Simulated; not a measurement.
Born–Oppenheimer molecular dynamics of C$_{3}$H$_{6}$N$_{2}$ (11 atoms, charge 0, multiplicity 1). It starts at the highest image of a converged band. Of that band: Neighbouring images differ by up to 1.4 eV, so the band resolves the path poorly. A vibrational analysis at the climbing image gives one clearly imaginary mode, 1377i cm⁻¹: a first-order saddle point.

Level of theory: RKS PBE0-D4/def2-SVP.

| Item | Value |
| --- | --- |
| ensemble | NVE (velocity Verlet) |
| time step | 0.5 fs |
| steps asked | 200 |
| starting velocities drawn for | 100 K |
| seed | 3615 |

Frames 2.5 fs apart, positions in Å, forces in eV/Å.

Velocities at 0.0 fs (Å/ps):

```
C 1.29 -0.92 -3.17
N -0.56 0.65 2.88
C 1.69 -0.92 -1.51
C 3.11 -2.56 -1.90
N -1.94 0.46 3.65
H -10.52 2.51 -13.55
H 0.81 8.00 0.35
H -5.12 6.53 1.07
H -16.69 1.93 -8.36
H 0.63 -3.62 9.29
H -6.94 21.59 -1.15
```

```xyz
11
Properties=species:S:1:pos:R:3:forces:R:3 time_fs=0.0 energy_less_start_eV=0.000 T=100
C -0.635 -0.259 -1.375 -0.01 -0.01 0.00
N -0.557 0.599 -0.216 0.00 0.00 -0.01
C -0.032 0.035 0.955 -0.01 0.00 0.00
C 1.109 0.742 1.581 0.01 0.01 0.00
N 1.384 -0.409 0.925 0.00 0.00 0.01
H -1.137 0.271 -2.198 0.00 0.00 0.00
H 0.346 -0.622 -1.742 0.00 0.01 0.01
H -1.244 -1.146 -1.139 0.00 0.00 0.00
H -0.172 1.515 -0.420 0.00 0.00 0.00
H -0.725 -0.584 1.542 0.01 -0.01 0.00
H 1.728 -0.198 2.109 0.00 0.00 0.00
11
Properties=species:S:1:pos:R:3:forces:R:3 time_fs=2.5 energy_less_start_eV=0.036 T=70
C -0.632 -0.261 -1.384 -0.65 0.69 -0.08
N -0.559 0.600 -0.210 -0.26 -0.28 -0.67
C -0.029 0.032 0.952 -0.30 -0.07 0.37
C 1.117 0.736 1.576 -0.26 0.48 0.02
N 1.379 -0.408 0.933 0.04 -0.50 -0.78
H -1.158 0.273 -2.224 0.43 -0.30 0.63
H 0.350 -0.604 -1.742 0.13 -0.15 -0.09
H -1.256 -1.132 -1.137 0.09 -0.17 -0.06
H -0.212 1.522 -0.439 0.14 0.13 0.20
H -0.720 -0.590 1.561 0.22 0.24 -0.31
H 1.716 -0.145 2.114 0.43 -0.06 0.78
11
Properties=species:S:1:pos:R:3:forces:R:3 time_fs=5.0 energy_less_start_eV=-0.004 T=104
C -0.633 -0.259 -1.392 -0.32 0.43 0.56
N -0.562 0.601 -0.206 -0.35 -0.16 -1.10
C -0.026 0.030 0.950 -0.13 0.21 0.27
C 1.123 0.732 1.572 0.01 0.05 0.27
N 1.375 -0.409 0.939 0.08 -0.71 -1.12
H -1.156 0.261 -2.218 0.20 0.02 0.23
H 0.360 -0.594 -1.747 -0.07 -0.15 -0.04
H -1.263 -1.126 -1.139 0.21 -0.18 -0.12
H -0.244 1.535 -0.446 0.14 -0.07 0.36
H -0.704 -0.584 1.564 -0.04 0.04 -0.18
H 1.725 -0.093 2.162 0.27 0.51 0.86
11
Properties=species:S:1:pos:R:3:forces:R:3 time_fs=7.5 energy_less_start_eV=-0.166 T=244
C -0.634 -0.256 -1.397 0.39 -0.16 1.33
N -0.566 0.600 -0.206 -0.44 -0.08 -1.04
C -0.024 0.028 0.950 0.21 0.55 -0.14
C 1.130 0.728 1.569 0.79 -1.44 0.74
N 1.370 -0.413 0.939 -0.10 -0.46 -1.21
H -1.145 0.250 -2.200 -0.30 0.53 -0.54
H 0.366 -0.592 -1.754 -0.27 -0.06 0.04
H -1.258 -1.132 -1.147 0.23 -0.11 -0.11
H -0.268 1.545 -0.433 0.14 -0.12 0.30
H -0.692 -0.576 1.557 -0.39 -0.30 0.09
H 1.749 -0.007 2.260 -0.26 1.65 0.54
11
Properties=species:S:1:pos:R:3:forces:R:3 time_fs=10.0 energy_less_start_eV=-0.695 T=698
C -0.634 -0.253 -1.396 0.17 0.12 0.79
N -0.572 0.599 -0.211 -0.57 -0.11 -0.52
C -0.021 0.029 0.949 0.05 0.54 -0.30
C 1.141 0.716 1.569 1.26 -3.18 0.94
N 1.365 -0.420 0.935 -0.34 0.16 -0.95
H -1.147 0.267 -2.208 -0.10 0.22 -0.17
H 0.358 -0.593 -1.759 -0.08 0.00 0.03
H -1.240 -1.143 -1.162 0.08 -0.06 -0.04
H -0.284 1.549 -0.402 0.17 0.05 0.03
H -0.699 -0.584 1.553 -0.16 -0.20 -0.09
H 1.759 0.176 2.391 -0.49 2.46 0.28
11
Properties=species:S:1:pos:R:3:forces:R:3 time_fs=12.5 energy_less_start_eV=-1.600 T=1475
C -0.634 -0.249 -1.392 -0.37 0.59 -0.25
N -0.581 0.598 -0.218 -0.54 0.09 0.14
C -0.018 0.033 0.946 -0.45 0.61 -0.16
C 1.157 0.689 1.574 0.83 -3.93 0.95
N 1.359 -0.425 0.926 0.26 0.72 -0.03
H -1.154 0.295 -2.224 0.32 -0.37 0.54
H 0.345 -0.596 -1.763 0.23 0.05 -0.03
H -1.217 -1.159 -1.179 -0.10 0.02 0.05
H -0.289 1.555 -0.370 0.12 -0.02 -0.24
H -0.715 -0.603 1.543 0.29 0.12 -0.38
H 1.741 0.501 2.536 -0.57 2.12 -0.61
11
Properties=species:S:1:pos:R:3:forces:R:3 time_fs=15.0 energy_less_start_eV=-2.220 T=2005
C -0.635 -0.243 -1.388 -0.13 0.20 -0.54
N -0.591 0.598 -0.225 -0.25 0.38 0.70
C -0.017 0.040 0.943 -0.69 0.87 0.02
C 1.178 0.644 1.585 -0.04 -1.81 2.39
N 1.355 -0.427 0.918 1.59 0.24 0.43
H -1.145 0.305 -2.213 0.16 -0.33 0.31
H 0.345 -0.594 -1.768 0.18 0.17 0.04
H -1.200 -1.172 -1.194 -0.16 0.19 0.11
H -0.288 1.558 -0.351 0.01 -0.20 -0.43
H -0.716 -0.616 1.513 0.30 0.16 -0.21
H 1.686 0.945 2.636 -0.98 0.12 -2.82
11
Properties=species:S:1:pos:R:3:forces:R:3 time_fs=17.5 energy_less_start_eV=-1.991 T=1810
C -0.636 -0.236 -1.387 0.60 -0.63 -0.12
N -0.603 0.598 -0.229 0.11 0.47 1.02
C -0.020 0.051 0.940 -0.38 0.83 0.20
C 1.198 0.590 1.607 -1.63 2.46 2.97
N 1.357 -0.429 0.911 2.56 -0.99 -0.14
H -1.129 0.298 -2.187 -0.38 0.21 -0.56
H 0.354 -0.583 -1.770 -0.06 0.25 0.15
H -1.192 -1.175 -1.201 -0.14 0.25 0.13
H -0.286 1.552 -0.358 0.00 -0.06 -0.49
H -0.700 -0.622 1.471 -0.08 -0.12 0.24
H 1.577 1.391 2.576 -0.60 -2.66 -3.41
11
Properties=species:S:1:pos:R:3:forces:R:3 time_fs=20.0 energy_less_start_eV=-1.654 T=1521
C -0.635 -0.231 -1.387 0.49 -0.56 -0.25
N -0.614 0.601 -0.228 0.41 0.61 0.94
C -0.024 0.066 0.938 0.03 0.00 0.70
C 1.210 0.548 1.643 -2.96 4.77 1.24
N 1.369 -0.435 0.903 2.45 -1.03 -0.37
H -1.132 0.300 -2.189 -0.32 0.18 -0.48
H 0.362 -0.557 -1.764 -0.06 0.14 0.12
H -1.192 -1.164 -1.201 -0.14 0.08 0.11
H -0.283 1.543 -0.394 0.04 0.11 -0.35
H -0.688 -0.633 1.443 -0.22 -0.15 0.39
H 1.435 1.685 2.322 0.29 -4.14 -2.05
11
Properties=species:S:1:pos:R:3:forces:R:3 time_fs=22.5 energy_less_start_eV=-1.647 T=1514
C -0.632 -0.230 -1.388 -0.39 0.14 -0.75
N -0.624 0.607 -0.223 0.68 0.96 0.47
C -0.029 0.081 0.939 0.12 -1.48 1.25
C 1.207 0.528 1.685 -3.27 3.98 -2.17
N 1.392 -0.445 0.894 1.36 0.41 0.52
H -1.152 0.311 -2.216 0.23 -0.32 0.38
H 0.367 -0.524 -1.751 0.15 -0.07 -0.02
H -1.201 -1.148 -1.194 -0.06 -0.12 0.04
H -0.279 1.538 -0.449 0.00 -0.04 0.02
H -0.687 -0.651 1.436 0.03 0.24 0.14
H 1.310 1.740 1.950 1.15 -3.68 0.13
11
Properties=species:S:1:pos:R:3:forces:R:3 time_fs=25.0 energy_less_start_eV=-1.307 T=1221
C -0.630 -0.227 -1.392 -0.69 0.16 -0.38
N -0.631 0.616 -0.217 0.85 0.86 0.03
C -0.032 0.088 0.946 0.00 -2.42 1.17
C 1.189 0.527 1.716 -2.79 -0.66 -4.80
N 1.421 -0.453 0.888 0.01 1.61 1.54
H -1.160 0.305 -2.225 0.32 -0.30 0.49
H 0.379 -0.495 -1.739 0.09 -0.22 -0.08
H -1.212 -1.139 -1.185 0.15 -0.12 -0.06
H -0.274 1.531 -0.502 0.03 -0.06 0.42
H -0.686 -0.656 1.438 0.08 0.31 -0.01
H 1.253 1.596 1.583 1.95 0.84 1.68
11
Properties=species:S:1:pos:R:3:forces:R:3 time_fs=27.5 energy_less_start_eV=-0.793 T=782
C -0.632 -0.225 -1.398 -0.07 -0.33 0.74
N -0.634 0.629 -0.210 0.83 0.05 -0.03
C -0.036 0.084 0.960 -0.24 -2.16 0.33
C 1.156 0.524 1.724 -1.64 -1.33 -4.83
N 1.450 -0.454 0.888 -0.96 1.51 1.72
H -1.152 0.284 -2.209 -0.14 0.25 -0.26
H 0.396 -0.477 -1.731 -0.24 -0.22 -0.01
H -1.215 -1.137 -1.180 0.28 -0.07 -0.11
H -0.267 1.522 -0.532 0.21 0.22 0.61
H -0.682 -0.646 1.441 -0.25 -0.17 0.15
H 1.312 1.487 1.304 2.22 2.26 1.68
```

Of the whole run (100 fs, mean temperature of the second half 1222 K): The conserved energy stayed within 0.58 meV per atom of its start (net change -0.077 meV per atom), so the integration is sound. The system heated up, since it started high on the potential surface and ran downhill. A run of 0.1 ps of so small a system gives no equilibrium averages. The orbitals stay closed-shell, which can raise the energy where a bond breaks towards radicals; this wasn't checked here.

Time of the run: 8 min on 2 threads of Arm Neoverse V1, with other jobs on the host, peak memory 0.2 GiB.
